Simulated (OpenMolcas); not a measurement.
# C4H9Cl (1-chlorobutane): APF/def2-SVP

Aim: the vertical ionisation energy of C4H9Cl (1-chlorobutane) at APF/def2-SVP, from 2 runs. 

Program for the calculation: OpenMolcas 26.06.

## (1) The system as given

The species is C4H9Cl (14 atoms), meant as a singlet with charge 0. As SMILES, `CCCCCl`. The shape is that of a PBE0-D4/def2-TZVP optimisation. This is one conformer, not always the lowest.

Bond lengths: C1–C2 1.518 Å, C2–C3 1.519 Å, C3–C4 1.510 Å, C4–Cl5 1.790 Å, C1–H6 1.094 Å, C1–H7 1.093 Å, C1–H8 1.092 Å, C2–H9 1.094 Å, C2–H10 1.096 Å, C3–H11 1.095 Å, C3–H12 1.098 Å, C4–H13 1.091 Å, C4–H14 1.089 Å. Some angles: C1–C2–C3 112.5°, C2–C3–C4 114.4°, C3–C4–Cl5 112.2°, C1–C2–H9 109.9°, C1–C2–H10 109.8°, C3–C2–H9 109.1°, C3–C2–H10 109.1°, C2–C1–H6 111.4°, C2–C1–H7 111.1°, C2–C1–H8 111.4°.

## (2) A single-point energy at APF/def2-SVP

File job.inp:

```
* C4H9Cl Kohn-Sham DFT
&GATEWAY
BASLIB=$CurrDir
COORD
14
angstrom
C       -1.524400       0.759500       0.972100
C       -0.619100       0.408500      -0.195200
C        0.553200      -0.463500       0.220100
C        1.473800      -0.851500      -0.912800
Cl       2.323200       0.561500      -1.610000
H       -1.939800      -0.138700       1.438100
H       -0.976300       1.307300       1.743600
H       -2.360800       1.385100       0.653500
H       -0.238300       1.323100      -0.658700
H       -1.195700      -0.111200      -0.969500
H        1.135500       0.036600       1.001100
H        0.177600      -1.396000       0.661200
H        0.925600      -1.313600      -1.734800
H        2.252500      -1.536300      -0.579900
BASIS=def2-SVP
GROUP=NoSym
&SEWARD
&SCF
KSDFT=HYB_GGA_XC_APF
PRORBITALS=1 1
```

The basis set def2-SVP is read from a file made from the Basis Set Exchange's data (not shown).

Command:

```sh
$ export MOLCAS_MEM=1860
$ pymolcas job.inp > job.log
```

What it wrote:

```text
--- Start Module: gateway ---

                                              &GATEWAY

                       available to each process: 1.9 GB of memory, 1 thread

 Basis Set     1 Label: C.DEF2-SVP
 Basis set is read from library:.
 basistype.tbl is not found

 Basis Set     2 Label: CL.DEF2-SVP
 Basis set is read from library:.
 basistype.tbl is not found

 Basis Set     3 Label: H.DEF2-SVP
 Basis set is read from library:.
 basistype.tbl is not found

++    Symmetry information:
      ---------------------

                    Character Table for C1

                             E
                    a        1  x, y, xy, Rz, z, xz, Ry, yz, Rx, I
--

++    Basis set information:
      ----------------------

      Basis set label: C.DEF2-SVP.........

      Electronic valence basis set:
      ------------------
      Associated Effective Charge   6.000000 au
      Associated Actual Charge      6.000000 au
      Nuclear Model: Point charge

      Shell  nPrim  nBasis  Cartesian Spherical Contaminant
         s       7       3        X
         p       4       2        X
         d       1       1                 X

      Basis set label: CL.DEF2-SVP.........

      Electronic valence basis set:
      ------------------
      Associated Effective Charge  17.000000 au
      Associated Actual Charge     17.000000 au
      Nuclear Model: Point charge

      Shell  nPrim  nBasis  Cartesian Spherical Contaminant
         s      10       4        X
         p       7       3        X
         d       1       1                 X

      Basis set label: H.DEF2-SVP.........

      Electronic valence basis set:
      ------------------
      Associated Effective Charge   1.000000 au
      Associated Actual Charge      1.000000 au
      Nuclear Model: Point charge

      Shell  nPrim  nBasis  Cartesian Spherical Contaminant
         s       4       2        X
         p       1       1        X
--

++    Molecular structure info:
      -------------------------

                    ************************************************
                    **** Cartesian Coordinates / bohr, angstrom ****
                    ************************************************

     Center  Label                x              y              z                     x              y              z
        1      C1              -2.880699       1.435247       1.837003             -1.524400       0.759500       0.972100
        2      C2              -1.169929       0.771953      -0.368875             -0.619100       0.408500      -0.195200
        3      C3               1.045396      -0.875888       0.415929              0.553200      -0.463500       0.220100
[... 10 lines of this table left out ...]
       14      H14              4.256608      -2.903186      -1.095852              2.252500      -1.536300      -0.579900

                    ***************************************
                    *    InterNuclear Distances / bohr    *
                    ***************************************

               1 C1            2 C2            3 C3            4 C4            5 CL5           6 H6
    1 C1       0.000000
    2 C2       2.869248        0.000000
    3 C3       4.772318        2.870360        0.000000
    4 C4       7.352315        4.811489        2.854369        0.000000
[... 9 lines of this table left out ...]
   14 H14      8.852389        6.594123        4.087456        2.058108        4.418432        9.180450

               7 H7            8 H8            9 H9           10 H10          11 H11          12 H12
    7 H7       0.000000
    8 H8       3.333217        0.000000
    9 H9       4.749171        4.717023        0.000000
   10 H10      5.800317        4.716940        3.311298        0.000000
   11 H11      4.864231        7.111849        4.742175        5.775147        0.000000
   12 H12      5.919069        7.115528        5.765558        4.703804        3.319387        0.000000
   13 H13      8.980794        9.216631        5.813739        4.829485        5.779055        4.745851
   14 H14      9.240328       10.578820        7.167635        7.089063        4.713442        4.576581

              13 H13          14 H14
   13 H13      0.000000
   14 H14      3.350764        0.000000

                    *******************************************
                    *    InterNuclear Distances / angstrom    *
                    *******************************************

               1 C1            2 C2            3 C3            4 C4            5 CL5           6 H6
    1 C1       0.000000
    2 C2       1.518341        0.000000
    3 C3       2.525402        1.518929        0.000000
    4 C4       3.890678        2.546130        1.510467        0.000000
[... 9 lines of this table left out ...]
   14 H14      4.684482        3.489460        2.162989        1.089104        2.338134        4.858085

               7 H7            8 H8            9 H9           10 H10          11 H11          12 H12
    7 H7       0.000000
    8 H8       1.763863        0.000000
    9 H9       2.513153        2.496141        0.000000
   10 H10      3.069396        2.496097        1.752264        0.000000
   11 H11      2.574040        3.763428        2.509451        3.056076        0.000000
   12 H12      3.132237        3.765375        3.051002        2.489146        1.756544        0.000000
   13 H13      4.752432        4.877231        3.076498        2.555653        3.058144        2.511396
   14 H14      4.889771        5.598070        3.792949        3.751371        2.494246        2.421822

              13 H13          14 H14
   13 H13      0.000000
   14 H14      1.773148        0.000000

[... 93 lines left out ...]
      Nuclear repulsion energy =  225.42226512
[... 58 lines left out ...]
      Input vectors read from INPORB
      Orbital file label: *Guess orbitals

++ Convergence information
                                   [...]      iterations: Energy and convergence statistics

Iter     Tot. [...]      One-elec.       Two-elec.     Energy      Max Dij or  Max Fij      DNorm      TNorm      AccCon     Time
         Energy          Energy          Energy        Change      Delta Norm                                                in Sec.
   1  -617.178533280 -1327.893452998   485.292654601   0.00E+00    2.40E-01*   9.02E-02*    8.79E+00   2.00E+02   None         3.
   2  -617.293763974 -1341.060894429   498.344865337  -1.15E-01*   1.07E-01*   6.06E-02*    2.65E+00   2.03E+02   EDIIS        2.
   3  -617.499802136 -1332.991102159   490.069034906  -2.06E-01*   2.00E-02*   1.38E-02*    1.22E+00   2.01E+02   c2DIIS       2.
   4  -617.549941380 -1334.497087531   491.524881034  -5.01E-02*   5.27E-02*   7.16E-03*    3.56E-01   2.02E+02   QNRc2DIIS    2.
   5  -617.548982367 -1335.230795232   492.259547747   9.59E-04*   2.95E-02*   9.19E-03*    2.68E-01   2.02E+02   QNRc2DIIS    2.
   6  -617.551737939 -1334.994321269   492.020318212  -2.76E-03*   2.70E-03*   9.97E-04*    1.45E-01   2.02E+02   QNRc2DIIS    2.
   7  -617.551758942 -1334.908790049   491.934765989  -2.10E-05*   4.22E-04    9.96E-05     1.42E-02   2.02E+02   QNRc2DIIS    2.
   8  -617.551759314 -1334.912562117   491.938537686  -3.72E-07*   1.34E-04    3.37E-05     2.53E-03   2.02E+02   QNRc2DIIS    2.
   9  -617.551759348 -1334.913075280   491.939050814  -3.44E-08*   3.61E-05    9.39E-06     7.92E-04   2.02E+02   QNRc2DIIS    2.
  10  -617.551759351 -1334.912842053   491.938817584  -2.75E-09*   9.68E-06    2.12E-06     2.23E-04   2.02E+02   QNRc2DIIS    2.
  11  -617.551759351 -1334.912759238   491.938734770  -1.56E-10    3.39E-06    1.09E-06     5.44E-05   2.02E+02   QNRc2DIIS    2.

       Convergence after  11 Iterations
--

 *****************************************************************************************************************************
 *                                             SCF/KS-DFT Program, Final results                                             *
 *                                                       Final Results                                                       *
 *****************************************************************************************************************************

::    Total KS-DFT energy                            -617.5517593509
      One-electron energy                           -1334.9127592385
      Two-electron energy                             491.9387347699
      Nuclear repulsion energy                        225.4222651177
      Kinetic energy (interpolated)                   614.8691074386
      Virial theorem                                    1.0043629642
      Total spin, S(S+1)                                0.0000000000
      Total spin, S                                     0.0000000000
      Max non-diagonal density matrix element           0.0000017081
      Max non-diagonal Fock matrix element              0.0000005018

      All orbitals with orbital energies smaller than  E(LUMO)+0.5 are printed

++    Molecular orbitals:
      -------------------

      Title: RKS-DFT orbitals

      Molecular orbitals for symmetry species 1: a

          Orbital            1         2         3         4         5         6         7         8         9        10
          Energy         -101.5774  -10.2608  -10.2149  -10.2050  -10.1992   -9.4810   -7.2323   -7.2224   -7.2221   -0.8699
          Occ. No.          2.0000    2.0000    2.0000    2.0000    2.0000    2.0000    2.0000    2.0000    2.0000    2.0000

          Orbital           11        12        13        14        15        16        17        18        19        20
          Energy           -0.7993   -0.7258   -0.6379   -0.5884   -0.4904   -0.4700   -0.4522   -0.4322   -0.3991   -0.3763
          Occ. No.          2.0000    2.0000    2.0000    2.0000    2.0000    2.0000    2.0000    2.0000    2.0000    2.0000

          Orbital           21        22        23        24        25        26        27        28        29        30
          Energy           -0.3636   -0.3477   -0.3379   -0.2955   -0.2923    0.0528    0.0699    0.0888    0.0997    0.1203
          Occ. No.          2.0000    2.0000    2.0000    2.0000    2.0000    0.0000    0.0000    0.0000    0.0000    0.0000

          Orbital           31        32        33        34        35        36        37        38        39        40
          Energy            0.1383    0.1498    0.1586    0.1677    0.1711    0.2223    0.2321    0.2474    0.4104    0.4157
          Occ. No.          0.0000    0.0000    0.0000    0.0000    0.0000    0.0000    0.0000    0.0000    0.0000    0.0000

          Orbital           41        42        43        44        45
          Energy            0.4239    0.4319    0.4455    0.4995    0.5140
          Occ. No.          0.0000    0.0000    0.0000    0.0000    0.0000

--

++    Molecular charges:
      ------------------

      Mulliken charges per centre and basis function type
      ---------------------------------------------------

                C1      C2      C3      C4      CL5     H6      H7      H8      H9      H10     H11     H12
      1s       3.0214  3.0699  3.0538  3.0799  5.9598  0.9434  0.9388  0.9346  0.9325  0.9477  0.9334  0.9383
      2px      1.0011  0.9668  0.9709  0.9921  3.8086  0.0064  0.0070  0.0103  0.0058  0.0069  0.0069  0.0055
      2pz      0.9892  1.0113  0.9957  1.0161  3.8637  0.0063  0.0092  0.0053  0.0062  0.0089  0.0088  0.0061
[... 8 lines of this table left out ...]
      N-E     -0.0567 -0.0993 -0.0706 -0.0136 -0.1862  0.0327  0.0373  0.0416  0.0442  0.0298  0.0442  0.0389

                H13     H14
      1s       0.9010  0.8965
      2px      0.0068  0.0095
      2pz      0.0102  0.0052
[... 8 lines of this table left out ...]
      N-E      0.0766  0.0811

      Total electronic charge=   50.000000

      Total            charge=   -0.000000
--

++    Molecular properties:
      ---------------------

      Charge (e):
                      =   -0.0000
      Dipole Moment (debye):
      Origin of the operator (angstrom)=    0.8432    0.1893   -0.5837
                   X= -1.0298E+00               Y= -1.3551E+00               Z=  8.4625E-01           Total=  1.9008E+00
      Quadrupole Moment (debye*angstrom):
      Origin of the operator (angstrom)=    0.8432    0.1893   -0.5837
                  XX= -4.0858E+01              XY= -9.2788E-01              XZ=  1.4657E+00              YY= -3.7617E+01
                  YZ=  5.2450E-01              ZZ= -4.0288E+01
      In traceless form (debye*angstrom)
                  XX= -1.9059E+00              XY= -1.3918E+00              XZ=  2.1985E+00              YY=  2.9564E+00
                  YZ=  7.8675E-01              ZZ= -1.0505E+00
--

--- Stop Module: scf /rc=_RC_ALL_IS_WELL_ ---
--- Module scf spent 28 seconds ---

.##################.
.# Happy landing! #.
.##################.

    Timing: Wall=37.93 User=32.36 System=5.49
```

It took 38 s on 1 thread of Arm Neoverse N1, shared host; peak memory 0.75 GiB.

(Part 1 of 2 ends here.)
